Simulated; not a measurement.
Input file:

```yaml
crystal:
  periodic: [false, false, false]
  atoms:
    - {symbol: Na, position_ang: [0.000000, -0.019301, 1.857000]}
    - {symbol: Mg, position_ang: [0.000000, -0.038693, -1.743263]}
    - {symbol: H, position_ang: [0.000000, 1.373257, -0.319467]}
basis:
  gaussian: {orbitals: cc-pVTZ}
magnetization: {spin_polarized: true, initial_magnetization: 2}
hamiltonian: {xc: {name: PBE}}
correlation: {method: rpa, electrons: outside_noble_gas}
```

```sh
$ dft run in.yaml --threads 1 --pin off --events-out ev --progress --plain --max-ram 2393MiB
```

Log:

```
468 factors; integrals over basis functions are off by at most 6.8e-4 eV
mean field evaluation 1: about -9867.3581 eV, gradient 1.1e1 eV
mean field evaluation 2: about -9867.3529 eV, gradient 1.1e1 eV
mean field evaluation 4: about -9868.6548 eV, gradient 2.5e0 eV
mean field evaluation 8: about -9868.8193 eV, gradient 2.0e-1 eV
mean field evaluation 16: about -9868.8198 eV, gradient 3.5e-5 eV
mean field evaluation 32: about -9867.9770 eV, gradient 9.2e-1 eV
mean field evaluation 64: about -9862.2571 eV, gradient 4.8e0 eV
mean field -9868.81981259 eV, -362.6724387864 hartree, gradient 7.8e-6 eV, S^2 2.002448; 5 other end points of the search recorded, 0 dependent functions left out
10 core orbitals not correlated: weight in the atoms' cores, before any rotation towards them, 1.000 or more for the frozen orbitals, at most 0.000 for the correlated occupied ones
reference -9850.36738324 eV, -361.9943245152 hartree; 3, 1 occupied and 69, 71 virtual orbitals, 468 factors
Total energy: -9853.71864103 eV, -362.1174809676 hartree
```

Ran on 1 thread of Arm Neoverse V1, shared host: 12 s wall, 0.17 GiB peak host memory.
